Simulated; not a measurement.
Counterpoise correction, worked out

The pair of HCN (SMILES C#N, atoms 1–3) and CS$_{2}$ (SMILES S=C=S, atoms 4–6), both closed shells, in one local arrangement (a lower one may exist), relaxed at PBE0-D4/def2-TZVP:

```json
{"atom": "C1", "x (Å)": "-0.1902", "y (Å)": "-0.0200", "z (Å)": "-1.7574"}
{"atom": "N2", "x (Å)": "-1.3321", "y (Å)": "-0.0602", "z (Å)": "-1.6723"}
{"atom": "H3", "x (Å)": "0.8755", "y (Å)": "0.0175", "z (Å)": "-1.8270"}
{"atom": "S4", "x (Å)": "1.7290", "y (Å)": "0.0728", "z (Å)": "1.4228"}
{"atom": "C5", "x (Å)": "0.2131", "y (Å)": "0.0209", "z (Å)": "1.7566"}
{"atom": "S6", "x (Å)": "-1.2952", "y (Å)": "-0.0309", "z (Å)": "2.0773"}
```

Program: an electronic-structure code. Basis: def2-TZVPPD. Cores are frozen in the correlated methods.

CCSD(T) total energies in eV:

| system | geometry | basis functions | energy |
| --- | --- | --- | --- |
| pair | pair | all | -25219.08892 |
| HCN | as in the pair | all (partner as ghosts) | -2538.24936 |
| CS$_{2}$ | as in the pair | all (partner as ghosts) | -22680.78689 |
| HCN | as in the pair | its own | -2538.24371 |
| CS$_{2}$ | as in the pair | its own | -22680.77473 |
| HCN | free (PBE0-D4 minimum) | its own | -2538.24348 |
| CS$_{2}$ | free (PBE0-D4 minimum) | its own | -22680.77652 |

Q: Work out the interaction energy with and without the counterpoise correction, the superposition error, and the binding energy from the relaxed fragments.

A: Without correction: -25219.08892 − (-2538.24371) − (-22680.77473) = -0.07048 eV.
With correction (each fragment in the whole basis): -25219.08892 − (-2538.24936) − (-22680.78689) = -0.05267 eV = -1.21 kcal/mol.
The superposition error is the difference, 0.01781 eV, 25 % of the uncorrected value: each fragment borrows its partner's functions.
Deformation from the free shapes: -0.00023 eV for HCN and 0.00179 eV for CS$_{2}$ (a small negative value is possible, since the free shapes are minima of another method).
Binding energy from relaxed fragments: -0.05267 + (-0.00023) + 0.00179 = -0.05111 eV = -1.18 kcal/mol (electronic, without zero-point energy; negative means bound). For comparison, the corrected interaction energy by CCSD(T) at an estimated basis limit (MP2 extrapolated from triple and quadruple zeta, plus CCSD(T) − MP2 in triple zeta) is -0.066 eV; triple zeta with the correction binds less.

T1 diagnostic: at most 0.021.

For scale, one of the runs: CCSD(T)/def2-TZVPPD, 230 basis functions, launched by `dft run in.yaml --threads 4 --pin off --events-out ev --progress --plain --max-ram 9574MiB`. The run took 62 s on 4 CPU threads of an Arm Neoverse V2 (shared host), with 3.8 GiB of host memory at its peak.
